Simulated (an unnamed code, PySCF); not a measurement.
Zero-point energy: M06-2X/6-311+G** against CCSD(T) for 8 period-2 species (kcal/mol; each level at its own relaxed geometries; PySCF for M06-2X/6-311+G**; the unnamed code for the rest; where no basis is named, def2-TZVP; correlated levels with the program's default frozen cores; DFT functionals carry a dispersion term only where D3 is named; B3LYP without a tag has the VWN-RPA local term).

| species | quantity | M06-2X/6-311+G** |
|---|---|---|
| [NH4]+, singlet | harmonic zero-point energy | 31.17 |
| [CH3O]+, singlet | harmonic zero-point energy | 25.74 |
| [BHF]+, singlet | harmonic zero-point energy | 8.61 |
| C(O)H2, singlet | harmonic zero-point energy | 16.98 |
| [BH3N]+, singlet | harmonic zero-point energy | 22.78 |
| [CH2F]+, singlet | harmonic zero-point energy | 17.12 |
| BH3, singlet | harmonic zero-point energy | 16.67 |
| [BH2]+, singlet | harmonic zero-point energy | 10.94 |

Q: In which direction, and by how much, should these M06-2X/6-311+G** values differ from CCSD(T)?

A: Over these rows M06-2X/6-311+G** lies above CCSD(T) in 7 and matches it within 0.01 kcal/mol in 1. Mean signed difference +0.14 kcal/mol (median +0.12), mean absolute 0.14 kcal/mol. Range: 0.00 ([BH2]+, singlet) to +0.28 (C(O)H2, singlet); the mean absolute value is 0.8 % of the mean CCSD(T) value. Mean absolute difference of the other levels: B3LYP/6-31G* 0.10, MP2 0.18. Closest to frozen-core CCSD(T)/def2-TZVP on these rows: B3LYP/6-31G* (levels within 20 % of the best count alike); MP2 shares the basis and frozen core of the reference.

| species | quantity | M06-2X/6-311+G** | B3LYP/6-31G* | MP2 | CCSD(T) | M06-2X/6-311+G** − CCSD(T) |
|---|---|---|---|---|---|---|
| [NH4]+, singlet | harmonic zero-point energy | 31.17 | 31.29 | 31.25 | 31.10 | +0.07 |
| [CH3O]+, singlet | harmonic zero-point energy | 25.74 | 25.52 | 25.73 | 25.50 | +0.24 |
| [BHF]+, singlet | harmonic zero-point energy | 8.61 | 8.56 | 8.63 | 8.54 | +0.07 |
| C(O)H2, singlet | harmonic zero-point energy | 16.98 | 16.83 | 16.86 | 16.70 | +0.28 |
| [BH3N]+, singlet | harmonic zero-point energy | 22.78 | 22.76 | 22.70 | 22.57 | +0.21 |
| [CH2F]+, singlet | harmonic zero-point energy | 17.12 | 17.08 | 17.25 | 16.99 | +0.13 |
| BH3, singlet | harmonic zero-point energy | 16.67 | 16.64 | 16.81 | 16.55 | +0.12 |
| [BH2]+, singlet | harmonic zero-point energy | 10.94 | 11.03 | 11.12 | 10.95 | 0.00 |

CCSD(T) is a level with limits of its own, so these are differences from it and not errors. How the rows were picked: each rests on the lowest structure that CCSD(T) found for a species, here main-group singlets alone, and only if it has the bonds drawn (isomer and cluster sets apart). 14 such values of this class stand on points that pass the checks (modes over 15 cm⁻¹, clear bonding, no singlet with degenerate open orbitals and, where defined, T1 under 0.022 for singlets or 0.03 for open shells and <S²> within 0.1 of the pure value); d metals and atoms beyond krypton are not taken. For 13 of them M06-2X/6-311+G** reaches like points (same bonds, angles within 12°, torsions within 30°, angle sums at three-coordinate atoms within 8°) that pass too; the other 1 are left out, so the spread may be understated. These 8, one a species, are a random draw from those not tabulated elsewhere. [CH3O]+ is protonated formaldehyde, H2C=OH+. Differences are taken before rounding.
